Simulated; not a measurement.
System: rock-salt ScN. Method: PBE (plane waves, PAW).

Numerical settings: plane-wave cutoff 500 eV, 14×14×1 k mesh (along the axes of the cell as run), Fermi–Dirac smearing 0.05 eV, scalar-relativistic PAW data made under PBE.

### Question
Predict the surface energy of the (100) face and work function of the (100) face.

### Answer

- surface energy of the (100) face: 1.17 J/m²
- work function of the (100) face: 3.52 eV

The slab of 12 atoms is relaxed and unreconstructed.

It cost around 6 core-minutes (rough) of CPU time.

The program is a first-principles code.
